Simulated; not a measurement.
# C2H6Al (SMILES [CH3][Al][CH3]): UPBE/def2-SVPD

What is the vertical doublet–quartet gap of C2H6Al at UPBE/def2-SVPD? 

Program for the calculation: unnamed code.

27 further runs of the same task are left out: 27 set aside as unsound or not needed.

**1. The system as given**

C2H6Al: 9 atoms, total charge 0, spin state doublet. SMILES: `[CH3][Al][CH3]`. Geometry: relaxed at PBE0-D4/def2-TZVP.

Bond lengths: C1–Al2 1.972 Å, Al2–C3 1.969 Å, C1–H4 1.095 Å, C1–H5 1.095 Å, C1–H6 1.095 Å, C3–H7 1.097 Å, C3–H8 1.097 Å, C3–H9 1.091 Å. Some angles: C1–Al2–C3 118.6°, Al2–C1–H4 111.5°, Al2–C1–H5 111.1°, Al2–C1–H6 111.0°, Al2–C3–H7 109.3°, Al2–C3–H8 109.4°, Al2–C3–H9 114.5°, H4–C1–H5 108.3°, H4–C1–H6 108.2°, H5–C1–H6 106.6°.

**2. A single-point energy at UPBE/def2-SVPD**

Contents of molecule.yaml:

```yaml
crystal:
  periodic: [false, false, false]
  atoms:
    - {symbol: C, position_ang: [-0.810700, 1.130600, -0.941500]}
    - {symbol: Al, position_ang: [0.731000, 0.705500, 0.211900]}
    - {symbol: C, position_ang: [0.877300, -1.111400, 0.957800]}
    - {symbol: H, position_ang: [-1.467800, 0.264500, -1.069000]}
    - {symbol: H, position_ang: [-0.481900, 1.460900, -1.931900]}
    - {symbol: H, position_ang: [-1.401500, 1.950000, -0.519700]}
    - {symbol: H, position_ang: [0.915300, -1.838200, 0.137400]}
    - {symbol: H, position_ang: [-0.021800, -1.337900, 1.543500]}
    - {symbol: H, position_ang: [1.748700, -1.270300, 1.594400]}
basis:
  gaussian:
    orbitals: def2-SVPD
magnetization:
  spin_polarized: true
  initial_magnetization: 1
hamiltonian:
  xc: {name: PBE}
accuracy: high
output:
  orbitals: {seedname: orbitals}
```

On the command line:

```console
$ dft run molecule.yaml --threads 1 --pin off --max-ram 3480MiB --events-out events.jsonl --progress --plain --runs-dir runs
```

Log:

```text
Warning: RAYON_NUM_THREADS=1 ignored (pool sized by the plan → 1); use --threads N
Functional definition: PBE
  name "PBE"
  parameter kappa = 0.804
  parameter beta = 0.06672455060314922
  exchange = pbe_x(kappa = kappa, mu = beta*pi^2/3)
  correlation = pbe_c(beta = beta)
2260 factors; integrals over basis functions are off by at most 3.5e-9 eV
mean field evaluation 1: about -8741.3576 eV, gradient 5.6e1 eV
mean field evaluation 2: about -8700.5481 eV, gradient 8.5e1 eV
mean field evaluation 4: about -8757.2243 eV, gradient 3.5e0 eV
mean field evaluation 8: about -8757.3119 eV, gradient 1.4e-1 eV
mean field evaluation 16: about -8757.3121 eV, gradient 1.1e-5 eV
mean field -8757.31205728 eV, -321.8252821857 hartree, gradient 3.4e-8 eV, S^2 0.751061; 0 other end points of the search recorded, 0 dependent functions left out
reference -8757.31206247 eV, -321.8252823765 hartree; 16, 15 occupied and 96, 97 virtual orbitals, 2260 factors
Total energy: -8757.31206247 eV, -321.8252823765 hartree
```

Run time: 9.9 s. Hardware: 1 thread of Arm Neoverse V2, shared host; peak memory 0.38 GiB.

**3. The quartet**

Contents of input.yaml:

```yaml
basis:
  gaussian:
    orbitals: def2-SVPD
crystal:
  periodic: [false, false, false]
  atoms:
    - symbol: C
      position_ang: [-0.810700, 1.130600, -0.941500]
    - symbol: Al
      position_ang: [0.731000, 0.705500, 0.211900]
    - symbol: C
      position_ang: [0.877300, -1.111400, 0.957800]
    - symbol: H
      position_ang: [-1.467800, 0.264500, -1.069000]
    - symbol: H
      position_ang: [-0.481900, 1.460900, -1.931900]
    - symbol: H
      position_ang: [-1.401500, 1.950000, -0.519700]
    - symbol: H
      position_ang: [0.915300, -1.838200, 0.137400]
    - symbol: H
      position_ang: [-0.021800, -1.337900, 1.543500]
    - symbol: H
      position_ang: [1.748700, -1.270300, 1.594400]
magnetization:
  spin_polarized: true
  initial_magnetization: 3
hamiltonian:
  xc: pbe
accuracy: high
output:
  orbitals: {seedname: orbitals}
```

On the command line:

```console
$ dft run input.yaml --threads 1 --pin off --max-ram 3480MiB --events-out events.jsonl --progress --plain --runs-dir runs
```

Log (excerpt; [...] marks lines left out):

```text
Warning: RAYON_NUM_THREADS=1 ignored (pool sized by the plan → 1); use --threads N
[... 6 set-up lines as earlier in the session ...]
2260 factors; integrals over basis functions are off by at most 3.5e-9 eV
mean field evaluation 1: about -8743.3274 eV, gradient 4.3e1 eV
mean field evaluation 2: about -8730.8088 eV, gradient 6.0e1 eV
mean field evaluation 4: about -8752.7992 eV, gradient 1.8e0 eV
mean field evaluation 8: about -8752.8197 eV, gradient 5.5e-2 eV
mean field evaluation 16: about -8752.8197 eV, gradient 6.8e-6 eV
mean field -8752.81973584 eV, -321.6601924179 hartree, gradient 3.3e-8 eV, S^2 3.752724; 0 other end points of the search recorded, 0 dependent functions left out
reference -8752.81974113 eV, -321.6601926123 hartree; 17, 14 occupied and 95, 98 virtual orbitals, 2260 factors
Total energy: -8752.81974113 eV, -321.6601926123 hartree
```

It took 12 s on 1 thread of Arm Neoverse V2, shared host; peak memory 0.39 GiB.

**4. What came out**

Level: UPBE/def2-SVPD.

| quantity | value |
| --- | --- |
| doublet: total energy | -321.82528 Eh |
| doublet: HOMO energy (highest over α and β) | -4.02 eV |
| doublet: LUMO energy (lowest over α and β) | -2.53 eV |
| doublet: ⟨S²⟩ | 0.751 |
| quartet: total energy | -321.66019 Eh |
| quartet: HOMO energy (highest over α and β) | -2.27 eV |
| quartet: ⟨S²⟩ | 3.753 |
| vertical energy of the quartet above the doublet | 4.492 eV |

At this shape the quartet lies 4.49 eV (104 kcal/mol) above the doublet.
